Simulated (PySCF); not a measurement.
Ethoxyacetaldehyde, C4H8O2.
Z-matrix (Å and degrees, PBE0-D3(BJ)/def2-SVP geometry), rows numbered from 1:
```
C 
C   1  1.5076
O   2  1.4067  1  108.90
C   3  1.3889  2  113.59  1   178.41
C   4  1.5152  3  112.88  2   -77.03
O   5  1.1995  4  124.24  3   163.08
H   1  1.0999  2  110.57  3   -60.66
H   1  1.0999  2  110.36  3    58.90
H   1  1.0997  2  110.62  3   179.07
H   2  1.1100  1  110.39  3   121.60
H   2  1.1094  1  110.76  3  -120.81
H   4  1.1049  3  107.70  2   165.52
H   4  1.1085  3  113.36  2    47.47
H   5  1.1243  4  113.43  3   -19.15
```

Linear response at PBE0/def2-SVPD (PySCF, frozen core in the response, non-relativistic).

Static isotropic polarisability: 58.49 au (8.67 Å³), principal values 50.7, 54.1, 70.7 au.

**Question.** What is the polarisability at 1064 nm and at the sodium D line?

**Answer.** 58.90 au at 1064 nm (+0.7 %), 59.85 au at 589.3 nm (+2.3 %). The rise at 589.3 nm is 3.34 times that at 1064 nm; a pure ω² law gives 3.26. The lowest singlet lies at 303 nm, shorter than both wavelengths.

**Question.** What is the isotropic C6 coefficient between two such molecules, C6 = (3/π)∫α(iω)² dω?

**Answer.** 1552 au (Eh·bohr⁶) by a ten-point quadrature over imaginary frequencies, which is 927 eV·Å⁶ or 89.5 J·nm⁶/mol.

**Question.** Which effective excitation energy ω̄ makes London's formula C6 = (3/4)α²ω̄ exact here?

**Answer.** ω̄ = 4·C6/(3α²) = 0.605 Eh = 16.5 eV. A one-pole form α(ω) = α/(1 − ω²/ω̄²) fitted to the 1064 nm value gives 14.0 eV.

**Question.** What three-body coefficient follows from the one-pole estimate C9 = (3/4)·α·C6?

**Answer.** 68100 au. This is an estimate from the two numbers above, not a computed integral.

**Question.** How many electrons N does the Slater–Kirkwood formula C6 = (3/4)·√N·α^(3/2) need to give this C6?

**Answer.** N = (4·C6/3)²/α³ = 21.4; the species has 48 electrons in all.

**Question.** What does −C6/R⁶ come to at R = 10 Å between centres?

**Answer.** -89 J/mol. This is the leading, orientation-averaged term; C8 and higher terms are left out.

**Question.** What molar refraction at the D line follows from R = (4π/3)·N_A·α′, with α′ the polarisability volume?

**Answer.** α′ = 8.87 Å³ gives R = 22.37 cm³/mol, for isolated, non-vibrating species.

**Question.** What n − 1 at the D line would an ideal gas of it have at 273.15 K and 1 atm (2.6868 × 10¹⁹ cm⁻³), by n − 1 = 2π·N·α′?

**Answer.** 14.97 × 10⁻⁴, a formal value whether or not that pressure can be reached.

**Question.** How anisotropic is the static polarisability, by Δα² = ½[(α1 − α2)² + (α2 − α3)² + (α3 − α1)²]?

**Answer.** Δα = 18.6 au, or 0.32 of the isotropic value.

One conformer stands for the species.

Timing: the TDDFT PBE0/def2-SVPD run behind this (14 atoms in its input) took 26 s of wall time on one thread of Intel Xeon at 2.6 GHz, with a peak memory of 0.78 GiB. The host was shared with other jobs, which can slow a run.
